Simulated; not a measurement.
bcc Na, treated with HSE06 (plane waves, PAW).

An unrelaxed, unreconstructed slab of the (100) face, with its atoms held at their bulk positions, has 6 atoms, two equal faces of 17.851 Å² each and an energy of -8918.8549 eV. A bulk cell of 2 atoms with the same orientation and in-plane k mesh has -2973.0974 eV. Energies are extrapolated to zero smearing.

Numerical settings: plane-wave cutoff 500 eV, 6×6×1 k mesh (along the axes of the cell as run), Fermi–Dirac smearing 0.1 eV, scalar-relativistic PAW data made under PBE.

Worked out: γ = (E_slab − N E_bulk per atom)/2A = [-8918.8549 − 6 × (-2973.0974/2)]/(2 × 17.851) = 0.0122 eV/Å². With 16.022 J/m² per eV/Å² this is 0.20 J/m², or 0.22 eV per surface cell and face.

Note: exact exchange on metals is sensitive to the k mesh and can open a false gap; the run warned that its exchange threshold was loose for the stress.

The program is a code for electronic structure.
